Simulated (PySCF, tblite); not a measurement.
# H7O4−, an ion with solvent molecules as drawn: NMR shifts, interaction energy, spin-spin couplings and core binding energies, part 3 of 4

tblite 0.8.0 and PySCF 2.14.0. Atoms count from 0, parts from 1.

## (6) Counterpoise and decomposition: PBE0-D3(BJ)/def2-TZVPD

The job: settings as JSON, then the geometry in Å.

```
{"job": {"kind": "inter", "xc": "PBE0", "basis": "def2-TZVPD", "disp": "d3bj"}, "charge": -1, "multiplicity": 1, "parts": [{"atoms": "0-1", "charge": -1, "multiplicity": 1}, {"atoms": "2-4", "charge": 0, "multiplicity": 1}, {"atoms": "5-7", "charge": 0, "multiplicity": 1}, {"atoms": "8-10", "charge": 0, "multiplicity": 1}]}
O      0.055512    -0.328532    -0.271415
H     -0.220265    -0.014722    -1.134873
O      1.853527    -2.050573    -0.999004
H      1.675121    -2.933094    -0.666631
H      0.751151    -1.031538    -0.506818
O      3.938373    -0.993847     0.136055
H      3.501993    -0.259831     0.574170
H      3.163632    -1.456777    -0.328889
O      1.765513    -1.942864    -3.587595
H      1.769685    -2.025070    -2.572145
H      2.569057    -1.449068    -3.762755
```

Level: PBE0-D3(BJ)/def2-TZVPD interaction energy, counterpoise and uncorrected, gas phase.

Output:

```text
part 1, own basis, geometry of the cluster
coarse grid: 1712 points
cycle   1  E = -75.5148423420  dE =  4.537e-02  |g| = 1.027e+00  |ddm| = 7.599e-01
cycle   2  E = -72.6614493058  dE =  2.853e+00  |g| = 3.023e+00  |ddm| = 3.754e+00
cycle   3  E = -75.7321920916  dE = -3.071e+00  |g| = 2.094e-01  |ddm| = 3.636e+00
cycle   4  E = -75.7464966759  dE = -1.430e-02  |g| = 3.973e-02  |ddm| = 2.035e-01
cycle   5  E = -75.7467903206  dE = -2.936e-04  |g| = 9.803e-03  |ddm| = 2.689e-02
cycle   6  E = -75.7468069776  dE = -1.666e-05  |g| = 3.396e-03  |ddm| = 4.984e-03
cycle   7  E = -75.7468089043  dE = -1.927e-06  |g| = 1.290e-03  |ddm| = 1.012e-03
final grid: 16584 points
cycle   8  E = -75.7466354437  dE =  4.953e-07  |g| = 8.215e-03  |ddm| = 7.096e-03
cycle   9  E = -75.7465829908  dE =  5.245e-05  |g| = 1.845e-02  |ddm| = 1.283e-02
cycle  10  E = -75.7466476635  dE = -6.467e-05  |g| = 3.259e-04  |ddm| = 9.181e-03
cycle  11  E = -75.7466476851  dE = -2.159e-08  |g| = 9.233e-06  |ddm| = 1.682e-04
cycle  12  E = -75.7466476851  dE = -5.167e-11  |g| = 3.611e-06  |ddm| = 1.442e-05
converged SCF energy = -75.7466476851

part 2, own basis, geometry of the cluster
coarse grid: 2328 points
cycle   1  E = -76.0969143245  dE = -5.160e-02  |g| = 8.075e-01  |ddm| = 8.569e-01
cycle   2  E = -75.2660726997  dE =  8.308e-01  |g| = 1.970e+00  |ddm| = 1.316e+00
cycle   3  E = -76.2564134986  dE = -9.903e-01  |g| = 5.133e-02  |ddm| = 9.950e-01
cycle   4  E = -76.2569478451  dE = -5.343e-04  |g| = 5.190e-02  |ddm| = 7.724e-02
cycle   5  E = -76.2576552408  dE = -7.074e-04  |g| = 1.356e-02  |ddm| = 2.491e-02
cycle   6  E = -76.2576953943  dE = -4.015e-05  |g| = 2.217e-03  |ddm| = 5.777e-03
cycle   7  E = -76.2576962929  dE = -8.986e-07  |g| = 8.200e-04  |ddm| = 6.602e-04
final grid: 21952 points
cycle   8  E = -76.2569529265  dE = -1.026e-05  |g| = 5.003e-03  |ddm| = 7.748e-03
cycle   9  E = -76.2569323085  dE =  2.062e-05  |g| = 1.108e-02  |ddm| = 6.727e-03
cycle  10  E = -76.2569572916  dE = -2.498e-05  |g| = 5.817e-04  |ddm| = 5.108e-03
cycle  11  E = -76.2569573718  dE = -8.019e-08  |g| = 4.336e-05  |ddm| = 3.108e-04
cycle  12  E = -76.2569573725  dE = -6.216e-10  |g| = 8.526e-06  |ddm| = 3.660e-05
converged SCF energy = -76.2569573725

part 3, own basis, geometry of the cluster
coarse grid: 2328 points
cycle   1  E = -76.3004602137  dE = -3.413e-02  |g| = 6.543e-01  |ddm| = 8.901e-01
cycle   2  E = -76.1700093662  dE =  1.305e-01  |g| = 1.067e+00  |ddm| = 7.442e-01
cycle   3  E = -76.3791625923  dE = -2.092e-01  |g| = 3.208e-02  |ddm| = 4.578e-01
cycle   4  E = -76.3793554483  dE = -1.929e-04  |g| = 6.333e-03  |ddm| = 1.660e-02
cycle   5  E = -76.3793614991  dE = -6.051e-06  |g| = 8.719e-04  |ddm| = 2.676e-03
final grid: 21952 points
cycle   6  E = -76.3782455169  dE = -1.684e-05  |g| = 4.318e-03  |ddm| = 8.755e-03
cycle   7  E = -76.3782418132  dE =  3.704e-06  |g| = 6.241e-03  |ddm| = 4.113e-03
cycle   8  E = -76.3782483124  dE = -6.499e-06  |g| = 2.777e-04  |ddm| = 2.584e-03
cycle   9  E = -76.3782483255  dE = -1.313e-08  |g| = 2.718e-05  |ddm| = 1.165e-04
cycle  10  E = -76.3782483257  dE = -1.449e-10  |g| = 4.102e-06  |ddm| = 1.574e-05
converged SCF energy = -76.3782483257

part 4, own basis, geometry of the cluster
coarse grid: 2328 points
cycle   1  E = -76.3003599961  dE = -3.586e-02  |g| = 6.548e-01  |ddm| = 8.896e-01
cycle   2  E = -76.1690488503  dE =  1.313e-01  |g| = 1.069e+00  |ddm| = 7.458e-01
cycle   3  E = -76.3792251044  dE = -2.102e-01  |g| = 3.216e-02  |ddm| = 4.589e-01
cycle   4  E = -76.3794191849  dE = -1.941e-04  |g| = 6.356e-03  |ddm| = 1.664e-02
cycle   5  E = -76.3794252745  dE = -6.090e-06  |g| = 8.759e-04  |ddm| = 2.674e-03
final grid: 21952 points
cycle   6  E = -76.3779609047  dE = -1.656e-05  |g| = 3.911e-03  |ddm| = 8.028e-03
cycle   7  E = -76.3779579578  dE =  2.947e-06  |g| = 5.582e-03  |ddm| = 3.674e-03
cycle   8  E = -76.3779631562  dE = -5.198e-06  |g| = 2.955e-04  |ddm| = 2.330e-03
cycle   9  E = -76.3779631710  dE = -1.472e-08  |g| = 2.875e-05  |ddm| = 1.203e-04
cycle  10  E = -76.3779631711  dE = -1.591e-10  |g| = 3.789e-06  |ddm| = 1.581e-05
converged SCF energy = -76.3779631711

part 1, own basis, relaxed alone
coarse grid: 1712 points
cycle   1  E = -75.5146944445  dE =  4.245e-02  |g| = 1.027e+00  |ddm| = 7.584e-01
cycle   2  E = -72.6582735227  dE =  2.856e+00  |g| = 3.023e+00  |ddm| = 3.736e+00
cycle   3  E = -75.7320940716  dE = -3.074e+00  |g| = 2.099e-01  |ddm| = 3.617e+00
cycle   4  E = -75.7464391417  dE = -1.435e-02  |g| = 3.986e-02  |ddm| = 2.030e-01
cycle   5  E = -75.7467374832  dE = -2.983e-04  |g| = 9.492e-03  |ddm| = 2.695e-02
cycle   6  E = -75.7467531816  dE = -1.570e-05  |g| = 3.260e-03  |ddm| = 4.958e-03
cycle   7  E = -75.7467549519  dE = -1.770e-06  |g| = 1.251e-03  |ddm| = 9.728e-04
final grid: 16584 points
cycle   8  E = -75.7466513160  dE =  5.303e-07  |g| = 8.392e-03  |ddm| = 7.510e-03
cycle   9  E = -75.7465963688  dE =  5.495e-05  |g| = 1.887e-02  |ddm| = 1.305e-02
cycle  10  E = -75.7466640391  dE = -6.767e-05  |g| = 3.482e-04  |ddm| = 9.380e-03
cycle  11  E = -75.7466640638  dE = -2.471e-08  |g| = 9.770e-06  |ddm| = 1.778e-04
cycle  12  E = -75.7466640639  dE = -5.438e-11  |g| = 3.894e-06  |ddm| = 1.599e-05
converged SCF energy = -75.7466640639

part 2, own basis, relaxed alone
coarse grid: 2328 points
cycle   1  E = -76.3044310604  dE = -5.299e-03  |g| = 6.571e-01  |ddm| = 9.011e-01
cycle   2  E = -76.1882110417  dE =  1.162e-01  |g| = 1.036e+00  |ddm| = 7.256e-01
cycle   3  E = -76.3820313141  dE = -1.938e-01  |g| = 3.132e-02  |ddm| = 4.396e-01
cycle   4  E = -76.3822136174  dE = -1.823e-04  |g| = 5.864e-03  |ddm| = 1.606e-02
cycle   5  E = -76.3822187564  dE = -5.139e-06  |g| = 7.850e-04  |ddm| = 2.507e-03
final grid: 21952 points
cycle   6  E = -76.3808944496  dE = -1.509e-05  |g| = 3.446e-03  |ddm| = 9.305e-03
cycle   7  E = -76.3808924867  dE =  1.963e-06  |g| = 4.749e-03  |ddm| = 3.318e-03
cycle   8  E = -76.3808961977  dE = -3.711e-06  |g| = 2.519e-04  |ddm| = 1.963e-03
cycle   9  E = -76.3808962083  dE = -1.062e-08  |g| = 2.398e-05  |ddm| = 1.101e-04
cycle  10  E = -76.3808962084  dE = -1.117e-10  |g| = 3.292e-06  |ddm| = 1.514e-05
converged SCF energy = -76.3808962084

part 3, own basis, relaxed alone: E = -76.3808962084 (as before)

part 4, own basis, relaxed alone: E = -76.3808962084 (as before)

cluster
final grid: 82440 points
cycle   1  E = -304.9884071632  dE = -3.105e-01  |g| = 2.183e-01  |ddm| = 1.257e+00
cycle   2  E = -304.9911276243  dE = -2.720e-03  |g| = 2.395e-01  |ddm| = 3.126e-01
cycle   3  E = -304.9996945214  dE = -8.567e-03  |g| = 7.040e-02  |ddm| = 1.364e-01
cycle   4  E = -305.0005831434  dE = -8.886e-04  |g| = 1.672e-02  |ddm| = 4.992e-02
cycle   5  E = -305.0006175944  dE = -3.445e-05  |g| = 1.107e-02  |ddm| = 1.351e-02
cycle   6  E = -305.0006381688  dE = -2.057e-05  |g| = 9.286e-04  |ddm| = 6.032e-03
cycle   7  E = -305.0006383275  dE = -1.587e-07  |g| = 3.465e-04  |ddm| = 8.133e-04
cycle   8  E = -305.0006383445  dE = -1.705e-08  |g| = 1.525e-04  |ddm| = 2.461e-04
cycle   9  E = -305.0006383486  dE = -4.096e-09  |g| = 1.560e-05  |ddm| = 9.838e-05
cycle  10  E = -305.0006383487  dE = -5.230e-11  |g| = 2.313e-06  |ddm| = 1.607e-05
converged SCF energy = -305.0006383487

part 1 in the basis of the cluster
final grid: 82440 points
cycle   1  E = -75.7470001800  dE = -3.465e-04  |g| = 5.221e-03  |ddm| = 5.076e-01
cycle   2  E = -75.7469921460  dE =  8.034e-06  |g| = 1.104e-02  |ddm| = 5.773e-02
cycle   3  E = -75.7470158581  dE = -2.371e-05  |g| = 5.900e-04  |ddm| = 1.733e-02
cycle   4  E = -75.7470162979  dE = -4.397e-07  |g| = 1.032e-04  |ddm| = 1.165e-02
cycle   5  E = -75.7470163069  dE = -9.000e-09  |g| = 1.714e-05  |ddm| = 1.183e-03
cycle   6  E = -75.7470163072  dE = -3.253e-10  |g| = 4.762e-06  |ddm| = 2.406e-04
converged SCF energy = -75.7470163072

part 2 in the basis of the cluster
final grid: 82440 points
cycle   1  E = -76.2573035352  dE = -3.688e-04  |g| = 2.115e-03  |ddm| = 3.239e-01
cycle   2  E = -76.2573047494  dE = -1.214e-06  |g| = 1.023e-03  |ddm| = 1.601e-02
cycle   3  E = -76.2573043157  dE =  4.337e-07  |g| = 1.794e-03  |ddm| = 1.669e-03
cycle   4  E = -76.2573049881  dE = -6.724e-07  |g| = 7.195e-05  |ddm| = 8.266e-04
cycle   5  E = -76.2573049894  dE = -1.290e-09  |g| = 6.511e-06  |ddm| = 5.422e-05
cycle   6  E = -76.2573049894  dE = -8.782e-12  |g| = 1.839e-06  |ddm| = 1.066e-05
converged SCF energy = -76.2573049894

part 3 in the basis of the cluster
final grid: 82440 points
cycle   1  E = -76.3783230178  dE = -7.942e-05  |g| = 5.846e-04  |ddm| = 2.131e-01
cycle   2  E = -76.3783231911  dE = -1.733e-07  |g| = 6.325e-05  |ddm| = 1.041e-02
cycle   3  E = -76.3783231922  dE = -1.097e-09  |g| = 4.839e-05  |ddm| = 7.097e-04
cycle   4  E = -76.3783231925  dE = -3.623e-10  |g| = 1.863e-05  |ddm| = 3.036e-05
converged SCF energy = -76.3783231925

part 4 in the basis of the cluster
final grid: 82440 points
cycle   1  E = -76.3780410995  dE = -8.124e-05  |g| = 5.886e-04  |ddm| = 2.440e-01
cycle   2  E = -76.3780412762  dE = -1.767e-07  |g| = 7.440e-05  |ddm| = 1.172e-02
cycle   3  E = -76.3780412769  dE = -6.639e-10  |g| = 8.082e-05  |ddm| = 7.684e-04
cycle   4  E = -76.3780412780  dE = -1.083e-09  |g| = 1.692e-05  |ddm| = 4.145e-05
cycle   5  E = -76.3780412780  dE = -4.800e-11  |g| = 9.778e-07  |ddm| = 9.705e-06
converged SCF energy = -76.3780412780

Interaction energy (kcal/mol)
  counterpoise     -152.138
  uncorrected      -152.699
  dispersion part    -1.566
  deformation        81.215
  binding           -70.923

Decomposition of the uncorrected value (kcal/mol)
  electrostatic    -137.457
  Pauli             188.862
  orbital          -202.538
  dispersion         -1.566

Charge of each part in the cluster: -0.621 -0.178 -0.097 -0.105
```

It took 15 s on 1 thread of AMD EPYC 9R45, shared host; peak memory 0.76 GiB.

Counterpoise interaction energy: -152.1 kcal/mol.

At this geometry H4 has moved to O0 of another part (1.02 Å), so this energy is mostly that of cutting a chemical bond between strained fragments, not an intermolecular interaction.

## (7) Counterpoise and decomposition: MP2/def2-TZVPD

The job: settings as JSON, then the geometry in Å.

```
{"job": {"kind": "inter", "xc": "MP2", "basis": "def2-TZVPD"}, "charge": -1, "multiplicity": 1, "parts": [{"atoms": "0-1", "charge": -1, "multiplicity": 1}, {"atoms": "2-4", "charge": 0, "multiplicity": 1}, {"atoms": "5-7", "charge": 0, "multiplicity": 1}, {"atoms": "8-10", "charge": 0, "multiplicity": 1}]}
O      0.055512    -0.328532    -0.271415
H     -0.220265    -0.014722    -1.134873
O      1.853527    -2.050573    -0.999004
H      1.675121    -2.933094    -0.666631
H      0.751151    -1.031538    -0.506818
O      3.938373    -0.993847     0.136055
H      3.501993    -0.259831     0.574170
H      3.163632    -1.456777    -0.328889
O      1.765513    -1.942864    -3.587595
H      1.769685    -2.025070    -2.572145
H      2.569057    -1.449068    -3.762755
```

Method: MP2/def2-TZVPD interaction energy, counterpoise and uncorrected, gas phase.

Output:

```text
part 1, own basis, geometry of the cluster
final grid: 16584 points
cycle   1  E = -75.2790731098  dE = -2.123e-01  |g| = 7.768e-01  |ddm| = 7.364e-01
cycle   2  E = -75.2935791414  dE = -1.451e-02  |g| = 8.027e-01  |ddm| = 8.006e-01
cycle   3  E = -75.4139379586  dE = -1.204e-01  |g| = 2.044e-02  |ddm| = 3.620e-01
cycle   4  E = -75.4140528542  dE = -1.149e-04  |g| = 8.163e-03  |ddm| = 2.682e-02
cycle   5  E = -75.4140675716  dE = -1.472e-05  |g| = 1.287e-03  |ddm| = 9.486e-03
cycle   6  E = -75.4140683510  dE = -7.794e-07  |g| = 3.216e-04  |ddm| = 2.602e-03
cycle   7  E = -75.4140684112  dE = -6.023e-08  |g| = 4.635e-05  |ddm| = 8.517e-04
cycle   8  E = -75.4140684133  dE = -2.029e-09  |g| = 1.559e-05  |ddm| = 1.211e-04
cycle   9  E = -75.4140684135  dE = -2.616e-10  |g| = 3.220e-06  |ddm| = 3.336e-05
converged SCF energy = -75.4140684135

part 2, own basis, geometry of the cluster
final grid: 21952 points
cycle   1  E = -75.8272112386  dE = -3.409e-01  |g| = 5.623e-01  |ddm| = 8.392e-01
cycle   2  E = -75.8557664672  dE = -2.856e-02  |g| = 5.623e-01  |ddm| = 5.157e-01
cycle   3  E = -75.9123197308  dE = -5.655e-02  |g| = 5.089e-02  |ddm| = 2.207e-01
cycle   4  E = -75.9139945789  dE = -1.675e-03  |g| = 2.351e-02  |ddm| = 4.735e-02
cycle   5  E = -75.9143895103  dE = -3.949e-04  |g| = 5.038e-03  |ddm| = 3.091e-02
cycle   6  E = -75.9144171139  dE = -2.760e-05  |g| = 1.426e-03  |ddm| = 9.690e-03
cycle   7  E = -75.9144191117  dE = -1.998e-06  |g| = 4.455e-04  |ddm| = 2.613e-03
cycle   8  E = -75.9144193412  dE = -2.295e-07  |g| = 1.320e-04  |ddm| = 7.710e-04
cycle   9  E = -75.9144193637  dE = -2.247e-08  |g| = 1.979e-05  |ddm| = 2.966e-04
cycle  10  E = -75.9144193640  dE = -2.937e-10  |g| = 3.355e-06  |ddm| = 3.045e-05
converged SCF energy = -75.9144193640

part 3, own basis, geometry of the cluster
final grid: 21952 points
cycle   1  E = -76.0184656348  dE = -1.916e-01  |g| = 4.403e-01  |ddm| = 8.681e-01
cycle   2  E = -76.0444720957  dE = -2.601e-02  |g| = 2.715e-01  |ddm| = 3.038e-01
cycle   3  E = -76.0561474925  dE = -1.168e-02  |g| = 2.672e-02  |ddm| = 1.084e-01
cycle   4  E = -76.0563253631  dE = -1.779e-04  |g| = 6.424e-03  |ddm| = 1.543e-02
cycle   5  E = -76.0563450994  dE = -1.974e-05  |g| = 1.429e-03  |ddm| = 5.988e-03
cycle   6  E = -76.0563465239  dE = -1.424e-06  |g| = 2.777e-04  |ddm| = 2.017e-03
cycle   7  E = -76.0563465826  dE = -5.864e-08  |g| = 3.560e-05  |ddm| = 4.629e-04
cycle   8  E = -76.0563465834  dE = -7.691e-10  |g| = 4.998e-06  |ddm| = 4.525e-05
converged SCF energy = -76.0563465834

part 4, own basis, geometry of the cluster
final grid: 21952 points
cycle   1  E = -76.0181045744  dE = -1.947e-01  |g| = 4.401e-01  |ddm| = 8.677e-01
cycle   2  E = -76.0440656690  dE = -2.596e-02  |g| = 2.719e-01  |ddm| = 3.041e-01
cycle   3  E = -76.0557804674  dE = -1.171e-02  |g| = 2.671e-02  |ddm| = 1.085e-01
cycle   4  E = -76.0559594039  dE = -1.789e-04  |g| = 6.446e-03  |ddm| = 1.551e-02
cycle   5  E = -76.0559793127  dE = -1.991e-05  |g| = 1.437e-03  |ddm| = 6.012e-03
cycle   6  E = -76.0559807572  dE = -1.444e-06  |g| = 2.793e-04  |ddm| = 2.024e-03
cycle   7  E = -76.0559808169  dE = -5.964e-08  |g| = 3.608e-05  |ddm| = 4.649e-04
cycle   8  E = -76.0559808177  dE = -7.982e-10  |g| = 5.207e-06  |ddm| = 4.624e-05
converged SCF energy = -76.0559808177

part 1, own basis, relaxed alone
final grid: 16584 points
cycle   1  E = -75.2785958485  dE = -2.165e-01  |g| = 7.771e-01  |ddm| = 7.353e-01
cycle   2  E = -75.2924096683  dE = -1.381e-02  |g| = 8.053e-01  |ddm| = 8.013e-01
cycle   3  E = -75.4137735891  dE = -1.214e-01  |g| = 2.056e-02  |ddm| = 3.632e-01
cycle   4  E = -75.4138898326  dE = -1.162e-04  |g| = 8.184e-03  |ddm| = 2.681e-02
cycle   5  E = -75.4139048197  dE = -1.499e-05  |g| = 1.301e-03  |ddm| = 9.479e-03
cycle   6  E = -75.4139056486  dE = -8.289e-07  |g| = 3.564e-04  |ddm| = 2.586e-03
cycle   7  E = -75.4139057237  dE = -7.515e-08  |g| = 6.081e-05  |ddm| = 8.573e-04
cycle   8  E = -75.4139057275  dE = -3.744e-09  |g| = 1.947e-05  |ddm| = 1.354e-04
cycle   9  E = -75.4139057279  dE = -4.232e-10  |g| = 3.252e-06  |ddm| = 4.229e-05
converged SCF energy = -75.4139057279

part 2, own basis, relaxed alone
final grid: 21952 points
cycle   1  E = -76.0248947730  dE = -1.467e-01  |g| = 4.364e-01  |ddm| = 8.776e-01
cycle   2  E = -76.0503808375  dE = -2.549e-02  |g| = 2.594e-01  |ddm| = 2.972e-01
cycle   3  E = -76.0608898219  dE = -1.051e-02  |g| = 2.594e-02  |ddm| = 1.025e-01
cycle   4  E = -76.0610471801  dE = -1.574e-04  |g| = 5.694e-03  |ddm| = 1.523e-02
cycle   5  E = -76.0610615475  dE = -1.437e-05  |g| = 1.176e-03  |ddm| = 5.302e-03
cycle   6  E = -76.0610624372  dE = -8.897e-07  |g| = 2.235e-04  |ddm| = 1.658e-03
cycle   7  E = -76.0610624739  dE = -3.670e-08  |g| = 3.304e-05  |ddm| = 3.733e-04
cycle   8  E = -76.0610624746  dE = -6.657e-10  |g| = 4.159e-06  |ddm| = 3.886e-05
converged SCF energy = -76.0610624746

part 3, own basis, relaxed alone: E = -76.0610624746 (as before)

part 4, own basis, relaxed alone: E = -76.0610624746 (as before)

cluster
final grid: 8688 points
cycle   1  E = -303.6459639718  dE = -2.806e-01  |g| = 2.497e-01  |ddm| = 8.799e-01
cycle   2  E = -303.6804179081  dE = -3.445e-02  |g| = 1.052e-01  |ddm| = 3.572e-01
cycle   3  E = -303.6880432958  dE = -7.625e-03  |g| = 3.364e-02  |ddm| = 2.216e-01
cycle   4  E = -303.6885040075  dE = -4.607e-04  |g| = 1.450e-02  |ddm| = 4.180e-02
cycle   5  E = -303.6885903342  dE = -8.633e-05  |g| = 3.024e-03  |ddm| = 1.854e-02
cycle   6  E = -303.6885956486  dE = -5.314e-06  |g| = 9.577e-04  |ddm| = 5.380e-03
cycle   7  E = -303.6885960130  dE = -3.644e-07  |g| = 4.032e-04  |ddm| = 1.587e-03
cycle   8  E = -303.6885960677  dE = -5.473e-08  |g| = 7.025e-05  |ddm| = 5.949e-04
cycle   9  E = -303.6885960709  dE = -3.174e-09  |g| = 2.150e-05  |ddm| = 1.454e-04
cycle  10  E = -303.6885960711  dE = -2.224e-10  |g| = 9.837e-06  |ddm| = 4.160e-05
converged SCF energy = -303.6885960711

part 1 in the basis of the cluster
final grid: 8688 points
cycle   1  E = -75.4141728798  dE = -8.165e-05  |g| = 2.407e-03  |ddm| = 1.967e-01
cycle   2  E = -75.4141766064  dE = -3.727e-06  |g| = 6.014e-04  |ddm| = 3.961e-02
cycle   3  E = -75.4141769192  dE = -3.128e-07  |g| = 3.294e-04  |ddm| = 1.134e-02
cycle   4  E = -75.4141769445  dE = -2.537e-08  |g| = 5.429e-05  |ddm| = 8.692e-04
cycle   5  E = -75.4141769486  dE = -4.094e-09  |g| = 1.606e-05  |ddm| = 5.925e-04
cycle   6  E = -75.4141769490  dE = -3.272e-10  |g| = 3.997e-06  |ddm| = 1.316e-04
converged SCF energy = -75.4141769490

part 2 in the basis of the cluster
final grid: 8688 points
cycle   1  E = -75.9147307244  dE = -3.216e-04  |g| = 4.529e-03  |ddm| = 2.941e-01
cycle   2  E = -75.9147380151  dE = -7.291e-06  |g| = 8.243e-04  |ddm| = 4.087e-02
cycle   3  E = -75.9147383118  dE = -2.967e-07  |g| = 1.921e-04  |ddm| = 7.856e-03
cycle   4  E = -75.9147383198  dE = -7.941e-09  |g| = 1.001e-04  |ddm| = 3.976e-04
cycle   5  E = -75.9147383219  dE = -2.179e-09  |g| = 1.410e-05  |ddm| = 2.222e-04
cycle   6  E = -75.9147383221  dE = -1.749e-10  |g| = 4.522e-06  |ddm| = 3.241e-05
converged SCF energy = -75.9147383221

part 3 in the basis of the cluster
final grid: 8688 points
cycle   1  E = -76.0564133880  dE = -6.768e-05  |g| = 1.738e-03  |ddm| = 1.799e-01
cycle   2  E = -76.0564146267  dE = -1.239e-06  |g| = 2.827e-04  |ddm| = 2.457e-02
cycle   3  E = -76.0564146686  dE = -4.195e-08  |g| = 2.081e-05  |ddm| = 4.604e-03
cycle   4  E = -76.0564146689  dE = -2.282e-10  |g| = 3.378e-06  |ddm| = 2.097e-04
converged SCF energy = -76.0564146689

part 4 in the basis of the cluster
final grid: 8688 points
cycle   1  E = -76.0560487537  dE = -6.890e-05  |g| = 1.739e-03  |ddm| = 1.985e-01
cycle   2  E = -76.0560499928  dE = -1.239e-06  |g| = 2.819e-04  |ddm| = 2.707e-02
cycle   3  E = -76.0560500346  dE = -4.189e-08  |g| = 2.115e-05  |ddm| = 5.009e-03
cycle   4  E = -76.0560500349  dE = -2.386e-10  |g| = 2.741e-06  |ddm| = 2.277e-04
converged SCF energy = -76.0560500349

Interaction energy (kcal/mol)
  counterpoise     -142.359
  uncorrected      -146.041
  dispersion part     0.000
  deformation        78.848
  binding           -63.511

Decomposition of the uncorrected value (kcal/mol)
  electrostatic    -140.976
  Pauli             188.356
  orbital          -202.858
  dispersion          0.000
  correlation         9.438

Charge of each part in the cluster: -0.620 -0.201 -0.086 -0.093
```

Wall time 4.7 s (1 thread of AMD EPYC 9R45, shared host); peak memory 0.79 GiB.

In short: -142.4 kcal/mol with counterpoise, basis-set superposition error 3.68.

At this geometry H4 has moved to O0 of another part (1.02 Å), so this energy is mostly that of cutting a chemical bond between strained fragments, not an intermolecular interaction.

[end of part 3 of 4]
